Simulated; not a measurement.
A run for the program: R-BLYP/def2-TZVPPD on C4H6 (SMILES C=CC=C). Files ending in .json are basis or fitting sets from the Basis Set Exchange.

Input:
```yaml
crystal:
  periodic: [false, false, false]
  atoms:
    - {symbol: C, position_ang: [0.91779061, 1.52700662, 2.64923004]}
    - {symbol: C, position_ang: [0.00832550, 0.81746709, 3.31957161]}
    - {symbol: C, position_ang: [0.13709959, -0.59626949, 3.62237678]}
    - {symbol: C, position_ang: [-0.77618602, -1.30658861, 4.28613417]}
    - {symbol: H, position_ang: [1.83173446, 1.07162328, 2.28564474]}
    - {symbol: H, position_ang: [0.77880817, 2.57963964, 2.44348298]}
    - {symbol: H, position_ang: [-0.89785330, 1.30453491, 3.66925797]}
    - {symbol: H, position_ang: [1.04292955, -1.08368860, 3.27250714]}
    - {symbol: H, position_ang: [-0.63987606, -2.36027221, 4.48832659]}
    - {symbol: H, position_ang: [-1.69093295, -0.85097976, 4.64746115]}
basis:
  gaussian:
    orbitals: def2-TZVPPD.json
hamiltonian:
  xc: {name: BLYP}
scf: {lower_state_search: off}
```

Problem. Predict the final total energy.

Solution. -155.9759 hartree.
